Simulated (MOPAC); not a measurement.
System: CH2, singlet (an excited state: the ground state is a triplet): map of symmetric stretch and bend. Scanned: C-H bond length and H-C-H angle.

Method: MOPAC with PM7, restricted, heats of formation.

Energy in kcal/mol above the lowest grid point; x is the C-H bond length (Å), y the H-C-H angle (°).

```
|::::-+#@@@@|
|:..:-+*@@@@|
|:..:-+*@@@@|
|....:-+#@@@|
|.  .:-=#@@@|
|.   .:-*%@@|
|.    .-+#%@|
|.    .:=*%@|
|:    .:=*%@|
|-.  ..:=*%@|
|=::..:-+#%@|
|*=----=*#@@|
```
Scale: ten equal steps from 0.0 (start of ' ') to 66.4 (end of '@'), in the order ' .:-=+*#%@'; x runs from 0.940 to 1.50, y from 70.0 (bottom) to 180 (top).

Values above 66 kcal/mol are shown as the top step.

Task: Where are the minima of this surface on the grid?

Result: Points that lie below all their neighbours on the grid: x = 1.05, y = 111.96 (0.0 kcal/mol).
